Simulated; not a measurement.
System: C₅H₆S (charge 0, singlet). 
Geometry from a B3LYP-D3(BJ)/def2-TZVP optimisation:
SMILES: c1cc(C)sc1
```xyz
12

C     -2.2699    -0.0970    -0.0421
C     -0.7851    -0.1672     0.1103
C     -0.0546    -0.9890     0.9212
C      1.3509    -0.7886     0.8161
C      1.6750     0.1876    -0.0773
S      0.2663     0.8686    -0.7962
H     -2.6587     0.8896     0.2198
H     -2.7418    -0.8285     0.6140
H     -2.5835    -0.3123    -1.0661
H     -0.5118    -1.7181     1.5759
H      2.0842    -1.3465     1.3804
H      2.6534     0.5441    -0.3533
```
Unstable Hartree-Fock reference: Cc1cccs1.

Property: enthalpy of formation at 298 K (from the atomisation energy, B3LYP-D3(BJ)/def2-TZVP harmonic zero-point and thermal terms from the program, and the atoms' enthalpies of formation in the G2/97 table; no spin-orbit terms, and no core term in the frozen-core levels), in kJ/mol. Cores are frozen in the correlated levels unless marked. Open shells are spin-unrestricted. No spin-orbit coupling. Non-relativistic. The coupled-cluster limit lacks core correlation, which all-electron functionals hold. CBS marks a two-point X^-3 extrapolation of the correlation energy; Hartree-Fock from the larger set. The bracket is a focal-point correction in the basis named.

```json
[
 {"level": "HF/6-31G", "program": "unnamed code", "enthalpy of formation at 298 K (kJ/mol)": "1786.7", "minus last row": "1690.7"},
 {"level": "HF/6-31G*", "program": "unnamed code", "enthalpy of formation at 298 K (kJ/mol)": "1527.5", "minus last row": "1431.5"},
 {"level": "HF/aug-cc-pV(D+d)Z", "program": "unnamed code", "enthalpy of formation at 298 K (kJ/mol)": "1569.0", "minus last row": "1473.0"},
 {"level": "PBE-D3(BJ)/def2-TZVPD", "program": "unnamed code + dftd3", "enthalpy of formation at 298 K (kJ/mol)": "-101.3", "minus last row": "-197.3"},
 {"level": "revPBE/def2-TZVPD", "program": "unnamed code", "enthalpy of formation at 298 K (kJ/mol)": "129.8", "minus last row": "33.8"},
 {"level": "r2SCAN-D4/def2-TZVPD", "program": "unnamed code + dftd4", "enthalpy of formation at 298 K (kJ/mol)": "45.6", "minus last row": "-50.4"},
 {"level": "B97M-V/def2-TZVPD", "program": "unnamed code", "enthalpy of formation at 298 K (kJ/mol)": "59.2", "minus last row": "-36.8"},
 {"level": "BHLYP-D3(BJ)/def2-TZVPD", "program": "unnamed code + dftd3", "enthalpy of formation at 298 K (kJ/mol)": "247.5", "minus last row": "151.5"},
 {"level": "HSE06/def2-TZVPD", "program": "unnamed code", "enthalpy of formation at 298 K (kJ/mol)": "21.2", "minus last row": "-74.8"},
 {"level": "B2PLYP-D3(BJ)/def2-TZVPD", "program": "unnamed code + dftd3", "enthalpy of formation at 298 K (kJ/mol)": "118.2", "minus last row": "22.2"},
 {"level": "PBE-QIDH/def2-TZVPD", "program": "unnamed code", "enthalpy of formation at 298 K (kJ/mol)": "71.8", "minus last row": "-24.2"},
 {"level": "MP2/aug-cc-pV(T+d)Z", "program": "unnamed code", "enthalpy of formation at 298 K (kJ/mol)": "66.0", "minus last row": "-30.0"},
 {"level": "MP2/cc-pV(Q+d)Z", "program": "unnamed code", "enthalpy of formation at 298 K (kJ/mol)": "9.8", "minus last row": "-86.2"},
 {"level": "RI-MP2/CBS(aug-cc-pV(T+d)Z,aug-cc-pV(Q+d)Z)", "program": "unnamed code", "enthalpy of formation at 298 K (kJ/mol)": "-47.3", "minus last row": "-143.3"},
 {"level": "RI-MP2/CBS(cc-pV(T+d)Z,cc-pV(Q+d)Z)", "program": "unnamed code", "enthalpy of formation at 298 K (kJ/mol)": "-45.1", "minus last row": "-141.1"},
 {"level": "SCS-MP2/6-31G", "program": "unnamed code", "enthalpy of formation at 298 K (kJ/mol)": "853.3", "minus last row": "757.3"},
 {"level": "SCS-MP2/cc-pV(T+d)Z", "program": "unnamed code", "enthalpy of formation at 298 K (kJ/mol)": "164.8", "minus last row": "68.8"},
 {"level": "CCSD/cc-pV(D+d)Z", "program": "unnamed code", "enthalpy of formation at 298 K (kJ/mol)": "565.9", "minus last row": "469.9"},
 {"level": "CCSD(T)/cc-pwCVTZ", "program": "unnamed code", "enthalpy of formation at 298 K (kJ/mol)": "225.5", "minus last row": "129.5"},
 {"level": "RI-MP2/CBS(cc-pV(T+d)Z,cc-pV(Q+d)Z)+[CCSD(T)-MP2]/cc-pV(T+d)Z", "program": "unnamed code", "enthalpy of formation at 298 K (kJ/mol)": "93.7", "minus last row": "-2.3"},
 {"level": "CCSD(T)/CBS(cc-pV(T+d)Z,cc-pV(Q+d)Z)", "program": "unnamed code", "enthalpy of formation at 298 K (kJ/mol)": "96.0", "minus last row": "0.0"}
]
```
